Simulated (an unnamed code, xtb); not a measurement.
# Ligand exchange: C2H5Cl + NaCl → CH2Cl2 + CH3Na

Species: C2H5Cl (chloroethane) `CCCl`, singlet; NaCl, singlet; CH2Cl2 (dichloromethane) `ClCCl`, singlet; CH3Na `[CH3][Na]`, singlet. The partners trade CH3 for Cl: C–CH3 and Na–Cl bonds give way to C–Cl and Na–CH3.

Shapes, held fixed at every level: PBE0-D4/def2-TZVP. Programs: unnamed code, xtb 6.7.1. The zero-point and thermal change to 298 K, harmonic and unscaled (PBE0-D4/def2-TZVP), is -12.4 kJ/mol.

(1) Estimate ΔH(298 K) of this reaction.

Results:

(1) The highest level, CCSD(T)/def2-TZVPP, gives ΔH(298 K) = +302.9 kJ/mol; the levels span +279.2 to +366.8. The column of differences is taken from that level and isn't an error. No measured value is set beside it here. Correlated rows may include outer-core shells of Na, which these sets cover unevenly. Core time is wall time times threads, on shared x86 and Arm servers, and rough.

```csv
level,kind,ΔH(298 K) (kJ/mol),less CCSD(T)/def2-TZVPP,core time (sum over the molecules)
GFN2-xTB,semi-empirical,+328.2,+25.3,–
HF/def2-SVP,Hartree–Fock,+366.8,+63.9,–
SPW92/def2-TZVPP,LDA,+279.2,-23.7,5.7 s
B3LYP-D4/def2-TZVPP,global hybrid,+294.4,-8.5,14 s
wB97X-V/def2-TZVPP,range-separated hybrid,+311.3,+8.4,28 s
CCSD(T)/def2-SVP,coupled cluster or CI,+322.0,+19.1,5.2 s
CCSD/def2-SVP,coupled cluster or CI,+327.8,+24.9,–
CCSD(T)/def2-TZVPP,coupled cluster or CI,+302.9,0.0,41 s
```

Run times, on various AMD EPYC, Arm Neoverse and Intel Xeon processors (where recorded): for example, PBE0-D4/def2-TZVP vibrational analysis in the unnamed code (4 runs, 2 to 8 atoms), 4.3 to 66 s each on 2 to 4 threads. Some hosts were shared, and the unnamed code was a development build.
